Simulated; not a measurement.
System: Mn, charge 0, sextet.

Total energies in hartree. Radicals and triplets start from unrestricted determinants; spin-orbit coupling is neglected. The -DK rows use spin-free X2C, correlate 3s3p of the metal (1s2s2p frozen) and give its partners the cc-pVXZ-DK valence sets. Open-shell metal atoms are single determinants of the lowest configuration found, not pure terms.

```csv
species,HF/cc-pwCVTZ-DK,CCSD(T)/cc-pwCVTZ-DK,HF/cc-pwCVQZ-DK,CCSD(T)/cc-pwCVQZ-DK,CCSDT(Q)/cc-pwCVTZ-DK
1: Mn (sextet),-1157.38726,-1157.94359,-1157.38912,-1157.97515,-1157.94402
2: Mn+ (septet),-1157.16597,-1157.67438,-1157.16785,-1157.70385,-1157.67433
```

Work out the first ionisation energy (Mn+ (septet) against Mn (sextet)) in eV: take Hartree-Fock from cc-pwCVQZ-DK, extrapolate the CCSD(T) correlation energy as X^-3 (X = 3, 4), and add CCSDT(Q) - CCSD(T) in cc-pwCVTZ-DK. 1 hartree = 27.211 eV.


Species 1: correlation (64·(-0.58603) - 27·(-0.55633))/37 = -0.60770; step -0.00043; E1 = -1157.38912 + (-0.60770) + (-0.00043) = -1157.99725
Species 2: correlation (64·(-0.53600) - 27·(-0.50841))/37 = -0.55613; step +0.00005; E2 = -1157.16785 + (-0.55613) + (+0.00005) = -1157.72393
-1·E1 +1·E2 = 0.27332 hartree = 7.44 eV. Measured: 7.43 eV (NIST values in pymatgen's periodic table), between the lowest fine-structure levels. The composite differs from it by +0.00 eV; spin-orbit terms and the partners' cores are not in it.
